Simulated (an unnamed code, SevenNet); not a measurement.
For CdIn2Te4 (I-4, No. 82), the machine-learned potential SevenNet-0 (trained on PBE and PBE+U data) gives:

lattice constant a: 6.412 Å
lattice parameter c: 12.675 Å

### Question
What does PBEsol in the unnamed code (plane waves, PAW) give for the same quantities?

### Answer

- lattice constant a: 6.241 Å (shrinks by 2.7 %)
- lattice parameter c: 12.401 Å (shrinks by 2.2 %)

Changes are worked out from the printed values.

Unless a cell is named, each level is at its own relaxed cell (SevenNet-0 37.22, PBEsol 34.50 Å³/atom).

The unnamed code's density-functional and Hartree–Fock values are scalar-relativistic unless marked +SOC, with PAW data made under PBE.

The unnamed code is a program for electronic structure.
